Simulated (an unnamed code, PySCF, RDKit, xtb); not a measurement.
# CH3BF+: a search for the lowest isomer, part 2 of 2

Task: start from the formula CH3BF+ (charge +1), draw up candidate structures, narrow them down in stages, and characterise the one that lies lowest at 298.15 K.

xtb, the unnamed code and PySCF; isolated molecules.

### Step 13. Frequencies after a tight-binding relaxation (GFN2-xTB)

File start.xyz:

```xyz
6
c693a
C     -3.046291    -0.389041     0.593183
B     -2.067730    -1.397434     0.136306
F     -1.255379    -2.234173    -0.242798
H     -3.737139    -0.148184    -0.226368
H     -2.517861     0.522747     0.903617
H     -3.615753    -0.787274     1.444107
```

On the command line:

```bash
$ xtb start.xyz --gfn 2 --ohess tight --chrg 1
```

Log, cut to the lines that bear on the results:

```text
* xtb version 6.7.1
[...]
          :  # basis functions                  15          :
[...]
          :  # electrons                        16          :
[...]
          :  Hamiltonian                  GFN2-xTB          :
[...]
          :  net charge                          1          :
          :  unpaired electrons                  0          :
[...]
   *** convergence criteria satisfied after 11 iterations ***
[...]
   *** GEOMETRY OPTIMIZATION CONVERGED AFTER 5 ITERATIONS ***
[...]
   *** convergence criteria satisfied after 3 iterations ***
[...]
         ::                     SUMMARY                     ::
         :::::::::::::::::::::::::::::::::::::::::::::::::::::
         :: total energy              -9.167033462260 Eh    ::
         :: gradient norm              0.000247777637 Eh/a0 ::
         :: HOMO-LUMO gap              5.813745651761 eV    ::
         ::.................................................::
         :: SCC energy                -9.275537760864 Eh    ::
         :: -> isotropic ES            0.152137603457 Eh    ::
         :: -> anisotropic ES         -0.011366287008 Eh    ::
         :: -> anisotropic XC          0.000284612059 Eh    ::
         :: -> dispersion             -0.001110697116 Eh    ::
         :: repulsion energy           0.108504298604 Eh    ::
         :: add. restraining           0.000000000000 Eh    ::
         :: total charge               1.000000000000 e     ::
         :::::::::::::::::::::::::::::::::::::::::::::::::::::
[...]
         8        2.0000           -0.7382015             -20.0875 (HOMO)
         9                         -0.5245505             -14.2737 (LUMO)
[...]
     #   Z          covCN         q      C6AA      α(0)
     1   6 C        3.676    -0.221    25.177     7.189
     2   5 B        1.629     0.510    30.945    11.723
     3   9 F        0.722     0.042     9.022     3.547
     4   1 H        0.923     0.223     0.989     1.555
     5   1 H        0.923     0.223     0.989     1.555
     6   1 H        0.923     0.223     0.989     1.555
[...]
          | TOTAL ENERGY               -9.167033462261 Eh   |
          | TOTAL ENTHALPY             -9.122533221057 Eh   |
          | TOTAL FREE ENERGY          -9.151031687952 Eh   |
          | GRADIENT NORM               0.000247737656 Eh/α |
[...]
```

### Step 14. Electronic excitations (TD-PBE0/def2-SVPD)

An in-house driver calls PySCF's response routines at TD-PBE0/def2-SVPD; it has no typed input.

Log:

```text
coarse grid: 5120 points
cycle   1  E = -163.9639761756  dE =  5.655e-01  |g| = 4.143e-01  |ddm| = 3.089e+00
cycle   2  E = -163.9436454007  dE =  2.033e-02  |g| = 5.727e-01  |ddm| = 1.027e+00
cycle   3  E = -164.0041451614  dE = -6.050e-02  |g| = 8.121e-02  |ddm| = 5.020e-01
cycle   4  E = -164.0052059841  dE = -1.061e-03  |g| = 1.882e-02  |ddm| = 9.268e-02
cycle   5  E = -164.0052944811  dE = -8.850e-05  |g| = 4.938e-03  |ddm| = 2.483e-02
cycle   6  E = -164.0053002828  dE = -5.802e-06  |g| = 7.020e-04  |ddm| = 6.274e-03
final grid: 50136 points
cycle   7  E = -164.0299177989  dE = -2.709e-05  |g| = 5.437e-03  |ddm| = 3.283e-02
cycle   8  E = -164.0299145453  dE =  3.254e-06  |g| = 6.991e-03  |ddm| = 1.105e-02
cycle   9  E = -164.0299245930  dE = -1.005e-05  |g| = 9.503e-04  |ddm| = 5.931e-03
cycle  10  E = -164.0299247446  dE = -1.516e-07  |g| = 2.192e-04  |ddm| = 8.459e-04
cycle  11  E = -164.0299247529  dE = -8.324e-09  |g| = 4.321e-05  |ddm| = 2.387e-04
cycle  12  E = -164.0299247535  dE = -5.833e-10  |g| = 1.023e-05  |ddm| = 8.407e-05
converged SCF energy = -164.0299247535

Static polarisability (au): isotropic 21.438, principal 18.394 18.395 27.525

Singlet excitations
state   eV       nm        f      main configurations
  1   9.0577    136.9   0.00000   H-1->L 0.48, H->L+1 0.48
  2   9.2087    134.6   0.00135   H->L+1 0.45, H-1->L 0.45
  3   9.2089    134.6   0.00136   H->L 0.45, H-1->L+1 0.45
  4  10.0726    123.1   0.07047   H-2->L+1 0.90
  5  10.0726    123.1   0.07045   H-2->L 0.90
  6  10.5096    118.0   0.31384   H-1->L+1 0.43, H->L 0.43
  7  11.3838    108.9   0.05524   H-1->L+2 0.77, H->L+2 0.22
  8  11.3839    108.9   0.05529   H->L+2 0.77, H-1->L+2 0.22

Triplet excitations (Tamm-Dancoff, eV): 8.3823 8.3992 8.3994
```

The roots found:

| excited state | energy (eV) | strength |
| --- | --- | --- |
| 1 | 9.058 | 0.0000 |
| 2 | 9.209 | 0.0014 |
| 3 | 9.209 | 0.0014 |
| 4 | 10.073 | 0.0705 |
| 5 | 10.073 | 0.0704 |
| 6 | 10.510 | 0.3138 |
| 7 | 11.384 | 0.0552 |
| 8 | 11.384 | 0.0553 |

### Step 15. NMR shieldings (GIAO PBE0/pcSseg-1)

An in-house driver calls PySCF's response routines at GIAO PBE0/pcSseg-1; it has no typed input.

Log:

```text
coarse grid: 5120 points
cycle   1  E = -164.0674403028  dE =  5.797e-01  |g| = 4.329e-01  |ddm| = 2.029e+00
cycle   2  E = -164.0434345981  dE =  2.401e-02  |g| = 6.166e-01  |ddm| = 5.977e-01
cycle   3  E = -164.1078017394  dE = -6.437e-02  |g| = 8.468e-02  |ddm| = 2.981e-01
cycle   4  E = -164.1089035673  dE = -1.102e-03  |g| = 1.891e-02  |ddm| = 5.198e-02
cycle   5  E = -164.1089891979  dE = -8.563e-05  |g| = 5.009e-03  |ddm| = 1.497e-02
cycle   6  E = -164.1089950416  dE = -5.844e-06  |g| = 6.341e-04  |ddm| = 3.401e-03
final grid: 50136 points
cycle   7  E = -164.1331308315  dE = -3.146e-05  |g| = 5.415e-03  |ddm| = 1.329e-02
cycle   8  E = -164.1331275924  dE =  3.239e-06  |g| = 7.137e-03  |ddm| = 6.334e-03
cycle   9  E = -164.1331374938  dE = -9.901e-06  |g| = 9.951e-04  |ddm| = 3.516e-03
cycle  10  E = -164.1331376432  dE = -1.494e-07  |g| = 2.555e-04  |ddm| = 5.314e-04
cycle  11  E = -164.1331376534  dE = -1.020e-08  |g| = 4.882e-05  |ddm| = 1.501e-04
cycle  12  E = -164.1331376541  dE = -7.339e-10  |g| = 8.981e-06  |ddm| = 5.177e-05
converged SCF energy = -164.1331376541

GIAO shielding tensors (ppm)
atom      isotropic    diamagn.    paramagn.     s11        s22        s33       span
  0 C      197.601     257.506     -59.905    188.992    188.995    214.815     25.823
  1 B       67.929     203.723    -135.794     -2.485     -2.483    208.754    211.239
  2 F      207.248     462.438    -255.191     77.975     77.991    465.778    387.803
  3 H       28.445      24.649       3.796     23.943     24.793     36.598     12.655
  4 H       28.445      31.541      -3.097     23.943     24.794     36.597     12.654
  5 H       28.445      22.835       5.610     23.943     24.793     36.598     12.655
```

Isotropic shieldings, averaged over atoms that the bond graph makes equivalent (absolute, not shifts):

| atoms | shielding (ppm) |
| --- | --- |
| C1 | 197.6 |
| B2 | 67.9 |
| F3 | 207.2 |
| H4, H5, H6 | 28.44 |

### Step 16. One electron fewer at the same geometry (PBE0/def2-TZVPD)

File input.yaml:

```yaml
crystal:
  periodic: [false, false, false]
  atoms:
    - symbol: C
      position_ang: [-3.046291, -0.389041, 0.593183]
    - symbol: B
      position_ang: [-2.067730, -1.397434, 0.136306]
    - symbol: F
      position_ang: [-1.255379, -2.234173, -0.242798]
    - symbol: H
      position_ang: [-3.737139, -0.148184, -0.226368]
    - symbol: H
      position_ang: [-2.517861, 0.522747, 0.903617]
    - symbol: H
      position_ang: [-3.615753, -0.787274, 1.444107]
basis:
  gaussian: {orbitals: def2-TZVPD}
hamiltonian: {xc: {name: PBE0}}
magnetization: {spin_polarized: true, initial_magnetization: 1}
total_charge: 2
```

On the command line:

```bash
$ dft run input.yaml --threads 2 --pin off --max-ram 4350MiB --events-out events.jsonl --progress --plain --runs-dir runs
```

Log:

```text
Warning: RAYON_NUM_THREADS=2 ignored (pool sized by the plan → 2); use --threads N
[... 2 set-up lines as earlier in the session ...]
  parameter a = 0.25
  parameter kappa = 0.804
  parameter beta = 0.06672455060314922
  exchange = (1 - a)*pbe_x(kappa = kappa, mu = beta*pi^2/3) + a*exact_x
  correlation = pbe_c(beta = beta)
689 factors; their error is unknown
mean field evaluation 1: about -4429.6405 eV, gradient 7.8e1 eV
mean field evaluation 2: about -4357.6444 eV, gradient 1.5e2 eV
mean field evaluation 4: about -4446.5494 eV, gradient 8.5e0 eV
mean field evaluation 8: about -4446.8597 eV, gradient 1.6e-1 eV
mean field evaluation 16: about -4446.8592 eV, gradient 5.4e-2 eV
mean field evaluation 32: about -4446.7045 eV, gradient 4.9e0 eV
mean field evaluation 64: about -4446.7102 eV, gradient 4.8e0 eV
mean field -4446.87166056 eV, -163.4195193278 hartree, gradient 3.3e-6 eV, S^2 0.755290; 8 other end points of the search recorded, 0 dependent functions left out
reference -4446.87168294 eV, -163.4195201502 hartree; 11, 10 occupied and 130, 131 virtual orbitals, 689 factors
Total energy: -4446.87168294 eV, -163.4195201502 hartree
```

Run time: 8.1 s. Hardware: 2 threads of Intel Xeon 6975P-C (Granite Rapids), shared host.

Difference from the parent: 21.74 eV.

### Step 17. One electron more at the same geometry (PBE0/def2-TZVPD)

File input.yaml:

```yaml
crystal:
  periodic: [false, false, false]
  atoms:
    - {symbol: C, position_ang: [-3.046291, -0.389041, 0.593183]}
    - {symbol: B, position_ang: [-2.067730, -1.397434, 0.136306]}
    - {symbol: F, position_ang: [-1.255379, -2.234173, -0.242798]}
    - {symbol: H, position_ang: [-3.737139, -0.148184, -0.226368]}
    - {symbol: H, position_ang: [-2.517861, 0.522747, 0.903617]}
    - {symbol: H, position_ang: [-3.615753, -0.787274, 1.444107]}
basis:
  gaussian: {orbitals: def2-TZVPD}
magnetization: {spin_polarized: true, initial_magnetization: 1}
hamiltonian: {xc: {name: PBE0}}
scf: {lower_state_search: "off"}
```

On the command line:

```bash
$ dft run input.yaml --threads 2 --pin off --max-ram 4350MiB --events-out events.jsonl --progress --plain --runs-dir runs
```

Log, cut to the lines that bear on the results:

```text
Warning: RAYON_NUM_THREADS=2 ignored (pool sized by the plan → 2); use --threads N
[... 2 set-up lines as earlier in the session ...]
[...]
689 factors; their error is unknown
[...]
mean field -4473.84658651 eV, -164.4108295722 hartree, gradient 2.3e-6 eV, S^2 0.755676; 0 other end points of the search recorded, 0 dependent functions left out
reference -4473.84661972 eV, -164.4108307925 hartree; 12, 11 occupied and 129, 130 virtual orbitals, 689 factors
Total energy: -4473.84661972 eV, -164.4108307925 hartree
Checks for a lower state left out: stability, starts, cluster_reference, orbital_swaps, neighbouring_geometries, increment
```

Run time: 3.6 s. Hardware: 2 threads of Intel Xeon 6975P-C (Granite Rapids), shared host.

Parent less the species with the added electron: 5.23 eV.

### Step 18. The triplet at the same geometry (PBE0/def2-TZVPD)

File input.yaml:

```yaml
crystal:
  periodic: [false, false, false]
  atoms:
    - symbol: C
      position_ang: [-3.046291, -0.389041, 0.593183]
    - symbol: B
      position_ang: [-2.067730, -1.397434, 0.136306]
    - symbol: F
      position_ang: [-1.255379, -2.234173, -0.242798]
    - symbol: H
      position_ang: [-3.737139, -0.148184, -0.226368]
    - symbol: H
      position_ang: [-2.517861, 0.522747, 0.903617]
    - symbol: H
      position_ang: [-3.615753, -0.787274, 1.444107]
basis:
  gaussian: {orbitals: def2-TZVPD}
total_charge: 1
magnetization: {spin_polarized: true, initial_magnetization: 2}
hamiltonian: {xc: pbe0}
```

On the command line:

```bash
$ dft run input.yaml --threads 2 --pin off --max-ram 4350MiB --events-out events.jsonl --progress --plain --runs-dir runs
```

Log, cut to the lines that bear on the results:

```text
Warning: RAYON_NUM_THREADS=2 ignored (pool sized by the plan → 2); use --threads N
[... 7 set-up lines as earlier in the session ...]
689 factors; their error is unknown
mean field evaluation 1: about -4450.5714 eV, gradient 5.3e1 eV
mean field evaluation 2: about -4424.7355 eV, gradient 9.7e1 eV
mean field evaluation 4: about -4459.4053 eV, gradient 4.8e0 eV
mean field evaluation 8: about -4459.6534 eV, gradient 5.2e-1 eV
mean field evaluation 16: about -4459.9202 eV, gradient 6.1e-3 eV
mean field evaluation 32: about -4459.9260 eV, gradient 2.6e-2 eV
mean field evaluation 64: about -4459.4409 eV, gradient 5.7e0 eV
mean field -4459.92013903 eV, -163.8990420668 hartree, gradient 4.7e-6 eV, S^2 2.007372; 12 other end points of the search recorded, 0 dependent functions left out
reference -4459.92017225 eV, -163.8990432877 hartree; 12, 10 occupied and 129, 131 virtual orbitals, 689 factors
Total energy: -4459.92017225 eV, -163.8990432877 hartree
```

It took 12 s on 2 threads of Intel Xeon 6975P-C (Granite Rapids), shared host.

It lies 8.70 eV above the singlet.

### Step 19. Stability of the closed-shell solution (PBE0/def2-SVP)

File input.xyz:

```xyz
6
CH3BF
C     -3.046291    -0.389041     0.593183
B     -2.067730    -1.397434     0.136306
F     -1.255379    -2.234173    -0.242798
H     -3.737139    -0.148184    -0.226368
H     -2.517861     0.522747     0.903617
H     -3.615753    -0.787274     1.444107
```

File calc.py:

```python
from pyscf import gto, dft

mol = gto.M(
    atom='input.xyz',
    basis='def2-svp',
    max_memory=3100,
    verbose=3,
    spin=0,
    charge=1,
)

calc0 = dft.RKS(mol)
calc0.xc = 'pbe0'
calc0 = calc0.density_fit(auxbasis='def2-universal-jkfit')
calc0.grids.level = 3
calc0.max_cycle = 100
calc0.kernel()
if not calc0.converged:
    calc0 = calc0.newton().run(calc0.mo_coeff, calc0.mo_occ)

etot = calc0.e_tot
print('E = %.10f Eh' % etot)
mo_i, mo_e, stable_i, stable_e = calc0.stability(internal=True, external=True, return_status=True)
print('stable: internal', stable_i, 'external', stable_e)
```

On the command line:

```bash
$ OMP_NUM_THREADS=2 python calc.py
```

Log:

```text
converged SCF energy = -164.025304725572
E = -164.0253047256 Eh
<class 'pyscf.df.df_jk.DFRKS'> wavefunction is stable in the internal stability analysis
<class 'pyscf.df.df_jk.DFRKS'> wavefunction is stable in the real -> complex stability analysis
<class 'pyscf.df.df_jk.DFRKS'> wavefunction is stable in the RHF/RKS -> UHF/UKS stability analysis
stable: internal True external True
```

### Step 20. Results

What follows sums up all 2 parts.

```
                                                    quantity                                                                   value
                                      lowest structure found                                                    C[B+]F, singlet, C3v
                                               next finalist                             B[CH+]F, singlet, 86.8 kcal/mol higher in G
                   share at equilibrium, among the finalists                                                                 100.0 %
                                                      funnel  10 starts, 5 minima at GFN2-xTB, 7 screening runs, 3 relaxed, 2 ranked
harmonic wavenumbers, lowest and highest (PBE0-D4/def2-TZVP)                                                       333 and 3097 cm⁻¹
                         rotational constants, same geometry                                                      5.204, 0.2527 cm⁻¹
                               HOMO energy (PBE0/def2-TZVPD)                                                               -18.75 eV
                               LUMO energy (PBE0/def2-TZVPD)                                                                -7.67 eV
                             HOMO–LUMO gap (PBE0/def2-TZVPD)                                                                11.08 eV
                       lowest excitation (TD-PBE0/def2-SVPD)                                                     9.06 eV (f = 0.000)
         lowest triplet excitation, same level, Tamm-Dancoff                                                                 8.38 eV
                                  vertical ionisation energy                                                                21.74 eV
              vertical recombination energy (electron added)                                                                 5.23 eV
                               vertical triplet less singlet                                                                +8.70 eV
```

In words: The lowest structure found is `C[B+]F`. Among the finalists first place is clear (86.8 kcal/mol); structures outside the list aren't covered. GFN2-xTB, HF/STO-3G, r2SCAN-D4/def2-SVP, PBE0-D4/def2-TZVP, HF/def2-TZVPP and MP2/def2-TZVPP already put its bonding pattern lowest among the structures in one piece. The search is not exhaustive (a finite list of starts, one conformer a finalist), so a lower isomer can't be ruled out. Patterns outside the rules of the enumeration were met only by chance.
